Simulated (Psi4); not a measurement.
# B3LYP/pcseg-1 (sweep point 2) run of BH3O2 (SMILES OBO)

Aim: the vertical singlet–triplet gap of BH3O2 at B3LYP/pcseg-1 (sweep point 2), from 2 runs. 

The results are computed with Psi4 1.11.

## Step 1: The structure to begin with

BH3O2 has 6 atoms, charge 0, and is taken as a singlet. As SMILES, `OBO`. Geometry: relaxed at PBE0-D4/def2-TZVP. This is one conformer, not always the lowest.

Bond lengths: O1–B2 1.356 Å, B2–O3 1.356 Å, O1–H4 0.958 Å, B2–H5 1.204 Å, O3–H6 0.958 Å. Angles: O1–B2–O3 116.8°, O1–B2–H5 121.6°, O3–B2–H5 121.6°, B2–O1–H4 112.7°, B2–O3–H6 112.7°.

## Step 2: The energy at B3LYP/pcseg-1 (sweep point 2)

Input file calc.inp:

```
memory 1.6 GB

molecule {
  0 1
  O     -1.176200    -0.524500    -0.251800
  B      0.049500     0.028100    -0.072900
  O      0.580600    -0.053800     1.172500
  H     -1.494700    -0.433500    -1.150600
  H      0.637800     0.565600    -0.976100
  H      1.445200     0.354100     1.232800
  symmetry c1
}

set basis pcseg-1
set reference rks
set puream true
set scf_type pk
set dft_radial_points 99
set dft_spherical_points 590

energy_value, wavefunction = energy('b3lyp', return_wfn=True)
```

Launch:

```console
psi4 -n 1 calc.inp calc.out
```

calc.out:

```text
[...]
  Running in c1 symmetry.
[...]
  Nuclear repulsion =   66.705244531398947
[...]
  Multiplicity = 1
[...]
  Nalpha       = 12
  Nbeta        = 12
[...]
    Number of basis functions: 57
[...]
   @RKS iter   1:  -176.87554632759259   -3.40568e-01   1.55052e-02 DIIS/ADIIS
[...]
   @RKS iter   7:  -177.17498786746384   -7.77536e-08   8.81460e-07 DIIS
[...]
    Orbital Energies [Eh]
    ---------------------
    Doubly Occupied:
       1A    -19.135203     2A    -19.135176     3A     -6.791620
       4A     -1.046545     5A     -1.020535     6A     -0.596737
       7A     -0.501120     8A     -0.471734     9A     -0.396875
      10A     -0.394078    11A     -0.328163    12A     -0.325916
[...]
  @RKS Final Energy:  -177.17498786746384
   => Energetics <=
    Nuclear Repulsion Energy =             66.7052445313989466
    One-Electron Energy =                -374.4356579639434131
    Two-Electron Energy =                 148.7012793346011961
    DFT Exchange-Correlation Energy =     -18.1458537695205564
    Empirical Dispersion Energy =           0.0000000000000000
    VV10 Nonlocal Energy =                  0.0000000000000000
    Total Energy =                       -177.1749878674638410
[...]
 Multipole Moments:
 ------------------------------------------------------------------------------------
     Multipole            Electronic (a.u.)      Nuclear  (a.u.)        Total (a.u.)
 ------------------------------------------------------------------------------------
 L = 1.  Multiply by 2.5417464519 to convert [e a0] to [Debye]
 Dipole X            :         -0.3873812            0.8419988            0.4546176
 Dipole Y            :         -0.3539732            0.7692828            0.4153096
 Dipole Z            :          0.5946252           -1.2927503           -0.6981251
 Magnitude           :                                                    0.9308802
[...]
```

It took 5.4 s on 1 thread of AMD EPYC 9R14 (Zen 4), shared host; peak memory 0.73 GiB.

## Step 3: The triplet at the same level

Input file calc.dat:

```
memory 1600 MB

molecule {
  0 3
  O     -1.176200    -0.524500    -0.251800
  B      0.049500     0.028100    -0.072900
  O      0.580600    -0.053800     1.172500
  H     -1.494700    -0.433500    -1.150600
  H      0.637800     0.565600    -0.976100
  H      1.445200     0.354100     1.232800
  units angstrom
  symmetry c1
}

set globals {
  basis pcseg-1
  reference uks
  puream true
  scf_type pk
  dft_radial_points 99
  dft_spherical_points 590
  maxiter 150
}

e, wfn = energy("b3lyp", return_wfn=True)
print_variables()
```

Launch:

```console
psi4 calc.dat calc.out -n 1
```

calc.out:

```text
[...]
  Running in c1 symmetry.
[...]
  Nuclear repulsion =   66.705244531398947
[...]
  Multiplicity = 3
[...]
  Nalpha       = 13
  Nbeta        = 11
[...]
    Number of basis functions: 57
[...]
   @UKS iter   1:  -176.58689714249357   -5.19189e-02   1.49339e-02 DIIS/ADIIS
[...]
   @UKS iter  11:  -176.88965751873383   -1.02465e-08   4.50643e-07 DIIS
[...]
   @S^2 Observed:                2.004489623E+00
[...]
    Orbital Energies [Eh]
    ---------------------
    Alpha Occupied:
       1A    -19.164565     2A    -19.164549     3A     -6.763144
       4A     -1.072114     5A     -1.048066     6A     -0.614279
       7A     -0.531524     8A     -0.519987     9A     -0.443085
      10A     -0.416324    11A     -0.389053    12A     -0.357245
      13A     -0.051185
    Alpha Virtual:
      14A      0.028329    15A      0.044754    16A      0.101491
      17A      0.181507    18A      0.203930    19A      0.252491
      20A      0.275029    21A      0.465974    22A      0.484658
      23A      0.548595    24A      0.598207    25A      0.620592
[...]
  @UKS Final Energy:  -176.88965751873383
   => Energetics <=
    Nuclear Repulsion Energy =             66.7052445313989466
    One-Electron Energy =                -373.8582792933916608
    Two-Electron Energy =                 148.3579741261389131
    DFT Exchange-Correlation Energy =     -18.0945968828800261
    Empirical Dispersion Energy =           0.0000000000000000
    VV10 Nonlocal Energy =                  0.0000000000000000
    Total Energy =                       -176.8896575187338271
[...]
 Multipole Moments:
 ------------------------------------------------------------------------------------
     Multipole            Electronic (a.u.)      Nuclear  (a.u.)        Total (a.u.)
 ------------------------------------------------------------------------------------
 L = 1.  Multiply by 2.5417464519 to convert [e a0] to [Debye]
 Dipole X            :         -0.4097134            0.8419988            0.4322854
 Dipole Y            :         -0.3741813            0.7692828            0.3951015
 Dipole Z            :          0.6289938           -1.2927503           -0.6637565
 Magnitude           :                                                    0.8851828
[...]
```

It took 11 s on 1 thread of AMD EPYC 9R14 (Zen 4), shared host; peak memory 0.73 GiB.

## Step 4: What came out

Level: B3LYP/pcseg-1 (sweep point 2).

```
                                        quantity          value
                           singlet: total energy  -177.17499 Eh
                          singlet: dipole moment         2.37 D
                            singlet: HOMO energy       -8.87 eV
                            singlet: LUMO energy        0.88 eV
                          singlet: HOMO–LUMO gap        9.75 eV
                           triplet: total energy  -176.88966 Eh
                          triplet: dipole moment         2.25 D
     triplet: HOMO energy (highest over α and β)       -1.39 eV
                                   triplet: ⟨S²⟩          2.004
vertical energy of the triplet above the singlet       7.764 eV
```

At this shape the triplet lies 7.76 eV (179 kcal/mol) above the singlet.
